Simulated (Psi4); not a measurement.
# CCSD/cc-pVDZ run of C3H5N (isocyanoethane)

What is the vertical singlet–triplet gap of C3H5N (isocyanoethane) at CCSD/cc-pVDZ? 

Program for the calculation: Psi4 1.11.

1 further run of the same task is left out (set aside as unsound or not needed).

**1. The molecule**

C3H5N has 9 atoms, charge 0, and is taken as a singlet. As SMILES, `[C-]#[N+]CC`. Geometry: relaxed at PBE0-D4/def2-TZVP.

Bond lengths: C1–N2 1.165 Å, N2–C3 1.417 Å, C3–C4 1.518 Å, C3–H5 1.093 Å, C3–H6 1.093 Å, C4–H7 1.091 Å, C4–H8 1.091 Å, C4–H9 1.091 Å. Some angles: C1–N2–C3 178.6°, N2–C3–C4 111.8°, N2–C3–H5 108.0°, N2–C3–H6 108.0°, C4–C3–H5 110.8°, C4–C3–H6 110.8°, C3–C4–H7 110.8°, C3–C4–H8 110.8°, C3–C4–H9 109.7°, H5–C3–H6 107.3°.

**2. A single-point energy at CCSD/cc-pVDZ**

The input, c3h5n.in:

```
memory 2200 MB

molecule mol {
  0 1
  C      1.232650     0.046730    -2.266050
  N      0.858980     0.253530    -1.182610
  C      0.382160     0.480090     0.131970
  C     -0.724640    -0.489270     0.504440
  H      1.227830     0.386240     0.818170
  H      0.029280     1.513070     0.189220
  H     -0.368360    -1.519080     0.457970
  H     -1.572560    -0.386940    -0.173920
  H     -1.065320    -0.284360     1.520790
  units angstrom
  symmetry c1
}

set basis cc-pVDZ
set puream true
set e_convergence 1e-09
set d_convergence 1e-08
set scf_type pk
set num_frozen_docc 4

energy('ccsd')
```

Launch:

```sh
$ psi4 -n 1 c3h5n.in c3h5n.out
```

c3h5n.out:

```text
[...]
  Running in c1 symmetry.
[...]
  Nuclear repulsion =  105.715644660212362
[...]
  Multiplicity = 1
[...]
  Nalpha       = 15
  Nbeta        = 15
[...]
    Number of basis functions: 81
[...]
   @RHF iter   1:  -170.87674861532855   -8.59090e-01   3.83246e-03 ADIIS/DIIS
[...]
   @RHF iter  12:  -170.94591818228236   -1.58025e-11   6.40500e-09 DIIS
[...]
    Orbital Energies [Eh]
    ---------------------
    Doubly Occupied:
       1A    -15.591597     2A    -11.306563     3A    -11.270473
       4A    -11.246424     5A     -1.272371     6A     -1.070300
       7A     -0.917111     8A     -0.731642     9A     -0.665855
      10A     -0.604116    11A     -0.555231    12A     -0.544669
      13A     -0.462391    14A     -0.461824    15A     -0.460506
[...]
  @RHF Final Energy:  -170.94591818228236
   => Energetics <=
    Nuclear Repulsion Energy =            105.7156446602123623
    One-Electron Energy =                -439.0009812076197591
    Two-Electron Energy =                 162.3394183651250273
    Total Energy =                       -170.9459181822823552
[...]
 Multipole Moments:
 ------------------------------------------------------------------------------------
     Multipole            Electronic (a.u.)      Nuclear  (a.u.)        Total (a.u.)
 ------------------------------------------------------------------------------------
 L = 1.  Multiply by 2.5417464519 to convert [e a0] to [Debye]
 Dipole X            :          2.8994125           -3.4250241           -0.5256116
 Dipole Y            :          0.7701822           -0.5891335            0.1810487
 Dipole Z            :         -4.1459806            5.4722932            1.3263126
 Magnitude           :                                                    1.4381069
[...]
      * MP2 total energy                      = -171.499322452023335
[...]
      * CCSD total energy                     = -171.538834741290515
[...]
```

It took 29 s on 1 thread of AMD EPYC 7R43 (Zen 3), shared host; peak memory 0.48 GiB.

**3. The triplet**

The input, c3h5n.dat:

```
memory 2.2 GB

molecule {
  0 3
  C      1.232650     0.046730    -2.266050
  N      0.858980     0.253530    -1.182610
  C      0.382160     0.480090     0.131970
  C     -0.724640    -0.489270     0.504440
  H      1.227830     0.386240     0.818170
  H      0.029280     1.513070     0.189220
  H     -0.368360    -1.519080     0.457970
  H     -1.572560    -0.386940    -0.173920
  H     -1.065320    -0.284360     1.520790
  units angstrom
  symmetry c1
}

set {
  basis           cc-pVDZ
  reference       uhf
  puream          true
  e_convergence   1e-09
  d_convergence   1e-08
  scf_type        pk
  num_frozen_docc 4
  maxiter         100
}

energy("ccsd")
```

Launch:

```sh
$ psi4 c3h5n.dat c3h5n.out -n 1
```

c3h5n.out:

```text
[...]
  Running in c1 symmetry.
[...]
  Nuclear repulsion =  105.715644660212362
[...]
  Multiplicity = 3
[...]
  Nalpha       = 16
  Nbeta        = 14
[...]
    Number of basis functions: 81
[...]
   @UHF iter   1:  -170.63631143424615   -6.18653e-01   4.95645e-03 ADIIS/DIIS
[...]
   @UHF iter  17:  -170.75123239286813   -5.11591e-12   8.80448e-09 DIIS
[...]
   @S^2 Observed:                2.128371507E+00
[...]
    Orbital Energies [Eh]
    ---------------------
    Alpha Occupied:
       1A    -15.557599     2A    -11.307454     3A    -11.289758
       4A    -11.224509     5A     -1.255315     6A     -1.057880
       7A     -0.905197     8A     -0.735541     9A     -0.642645
      10A     -0.638955    11A     -0.614552    12A     -0.537385
      13A     -0.522755    14A     -0.511064    15A     -0.456683
      16A     -0.220077
    Alpha Virtual:
      17A      0.172873    18A      0.185351    19A      0.231195
      20A      0.246800    21A      0.262205    22A      0.294904
      23A      0.365262    24A      0.380198    25A      0.433361
[...]
  @UHF Final Energy:  -170.75123239286813
   => Energetics <=
    Nuclear Repulsion Energy =            105.7156446602123623
    One-Electron Energy =                -439.1460097209046580
    Two-Electron Energy =                 162.6791326678241489
    Total Energy =                       -170.7512323928681326
  UHF NO Occupations:
  HONO-2 :   14  A 1.9380861
  HONO-1 :   15  A 1.0000000
[...]
 Multipole Moments:
 ------------------------------------------------------------------------------------
     Multipole            Electronic (a.u.)      Nuclear  (a.u.)        Total (a.u.)
 ------------------------------------------------------------------------------------
 L = 1.  Multiply by 2.5417464519 to convert [e a0] to [Debye]
 Dipole X            :          3.2606981           -3.4250241           -0.1643260
 Dipole Y            :          0.6642410           -0.5891335            0.0751076
 Dipole Z            :         -5.0246363            5.4722932            0.4476569
 Magnitude           :                                                    0.4827431
[...]
      * MP2 total energy                      = -171.261830702874505
[...]
      * CCSD total energy                     = -171.311718393843591
[...]
```

It took 2 min on 1 thread of AMD EPYC 7R43 (Zen 3), shared host; peak memory 0.51 GiB.

**4. Summary of results**

Level: CCSD/cc-pVDZ, 4 core orbitals frozen.

```
                                                           quantity          value
                                              singlet: total energy  -171.53883 Eh
                       singlet: HOMO energy (Hartree–Fock orbitals)      -12.53 eV
                       singlet: LUMO energy (Hartree–Fock orbitals)        4.48 eV
                     singlet: HOMO–LUMO gap (Hartree–Fock orbitals)       17.01 eV
               singlet: correlation energy (4 core orbitals frozen)     -592.9 mEh
                                             singlet: T1 diagnostic          0.012
                                              triplet: total energy  -171.31172 Eh
triplet: HOMO energy (Hartree–Fock orbitals) (highest over α and β)       -5.99 eV
 triplet: LUMO energy (Hartree–Fock orbitals) (lowest over α and β)        1.44 eV
               triplet: correlation energy (4 core orbitals frozen)     -560.5 mEh
                         triplet: ⟨S²⟩ of the reference determinant          2.128
                                             triplet: T1 diagnostic          0.036
                   vertical energy of the triplet above the singlet       6.180 eV
```

In words: At this shape the triplet lies 6.18 eV (596 kJ/mol) above the singlet. ⟨S²⟩ (triplet) is 2.13 where a pure triplet has 2.00: the reference is spin-contaminated.
